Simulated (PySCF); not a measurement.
Molecule: SMILES Cn1cccc1, C5H7N.

Molfile (atoms numbered from 1):
```
C5H7N
     RDKit          3D

 13 13  0  0  0  0  0  0  0  0999 V2000
    1.7161    0.5506    0.3603 C   0  0  0  0  0  0  0  0  0  0  0  0
    0.2826    0.5442    0.2388 N   0  0  0  0  0  0  0  0  0  0  0  0
   -0.5010   -0.5763    0.1808 C   0  0  0  0  0  0  0  0  0  0  0  0
   -1.8061   -0.1839   -0.0318 C   0  0  0  0  0  0  0  0  0  0  0  0
   -1.8076    1.2344   -0.1115 C   0  0  0  0  0  0  0  0  0  0  0  0
   -0.5030    1.6497    0.0555 C   0  0  0  0  0  0  0  0  0  0  0  0
    2.0470    1.5049    0.7919 H   0  0  0  0  0  0  0  0  0  0  0  0
    2.2124    0.4178   -0.6155 H   0  0  0  0  0  0  0  0  0  0  0  0
    2.0410   -0.2575    1.0308 H   0  0  0  0  0  0  0  0  0  0  0  0
   -0.0658   -1.5667    0.3000 H   0  0  0  0  0  0  0  0  0  0  0  0
   -2.6666   -0.8457   -0.1092 H   0  0  0  0  0  0  0  0  0  0  0  0
   -2.6686    1.8824   -0.2632 H   0  0  0  0  0  0  0  0  0  0  0  0
   -0.0692    2.6479    0.0625 H   0  0  0  0  0  0  0  0  0  0  0  0
  1  2  1  0
  2  3  1  0
  3  4  2  0
  4  5  1  0
  5  6  2  0
  6  2  1  0
  1  7  1  0
  1  8  1  0
  1  9  1  0
  3 10  1  0
  4 11  1  0
  5 12  1  0
  6 13  1  0
M  END
```

Geometry PBE0-D3(BJ)/def2-SVP throughout; GIAO in PySCF 2.14, gas phase, one conformer, non-relativistic; equivalent atoms averaged; basis pcSseg-1.

(1) How do the absolute shieldings σ depend on the functional? (ppm; last column core-seconds on 1 thread of an Arm Neoverse V1, shared host)

(2) Which nucleus moves most, in ppm?

Answers

(1) 
```
functional                    kind  C3/C6  C4/C5     C1    N2  H10/H13  H11/H12  H7/H8/H9  core-s
      WP04           global hybrid   47.7   57.0  134.7  77.8    25.34    25.56     28.22     9.1
     B97-2           global hybrid   62.1   71.8  147.5  92.1    24.93    25.17     27.88     8.6
 BHandHLYP           global hybrid   56.1   67.5  148.5  90.5    24.89    25.19     27.97     8.6
 CAM-B3LYP  range-separated hybrid   54.2   64.8  146.6  88.0    24.84    25.10     27.85      12
   wB97X-D  range-separated hybrid   58.5   68.9  148.1  91.0    24.86    25.11     27.92      11
   LC-wPBE  range-separated hybrid   58.3   69.4  152.9  96.7    24.75    24.98     27.93      19
```

(2) N2 (pyrrole-type ring nitrogen): from 77.8 ppm with WP04 to 96.7 ppm with LC-wPBE. The smallest spread is 0.36 ppm, at H7/H8/H9. Proton shifts span only some 12 ppm, so a few tenths of a ppm matter as much there as several ppm in carbon.
